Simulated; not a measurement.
Ideal-gas functions of `CC(F)=C=N` at 500 K and 1 bar, from a frequency run at PBE0-D4/def2-TZVP.

Molar mass 73.07 g/mol, point group C1 (symmetry number 1), electronic degeneracy 1, moments of inertia 53.538, 132.922, 181.773 u Å². Harmonic wavenumbers (cm⁻¹, unscaled): 192, 201, 309, 377, 451, 654, 781, 808, 998, 1057, 1100, 1248, 1392, 1427, 1457, 1497, 2162, 3041, 3102, 3150, 3438.

Use S(trans) = R[1.5 ln M + 2.5 ln T − 1.1517]; rotational temperatures θ = 24.2544 K / I; S(rot) = R[ln(√π/σ · √(T³/θAθBθC)) + 1.5]; for each mode x = 1.438777 ν̃/T, S = R[x/(eˣ − 1) − ln(1 − e⁻ˣ)] and H = RT x/(eˣ − 1); 1 cm⁻¹ = 0.0119627 kJ/mol; R = 8.31446 J/(mol·K).

By hand: the entropy, in J/(mol·K).

Translation 173.1. Rotation: θ = 0.453, 0.1825, 0.1334 K, giving 113.5. Vibration, mode by mode: 13.35, 12.98, 9.56, 8.03, 6.71, 4.18, 3.14, 2.95, 1.92, 1.68, 1.52, 1.08, 0.77, 0.71, 0.66, 0.60, 0.12, 0.01, 0.01, 0.01, 0.00, in all 70.0. Electronic 0.0. Sum 356.6 J/(mol·K).

By hand: H − E and G − E in kJ/mol, counted from the electronic energy.

Zero-point energy ½ × 28842 × 0.0119627 = 172.5; thermal vibration 20.2; translation, rotation and pV give 4 RT = 16.6. H − E = 209.3 kJ/mol, and G − E = 209.3 − 500 × 356.6/1000 = 31.0 kJ/mol.

Vibration gives 20 % of the entropy. The sum counts one conformer and one mirror image; others add a mixing term.

Wall times of runs on this molecule (9 atoms): PBE0-D4/def2-TZVP relaxation, 37 s; PBE0-D4/def2-TZVP vibrational analysis, 2.3 min. They ran on 2 threads of Arm Neoverse V2. The hosts were shared, and the program was a development build.
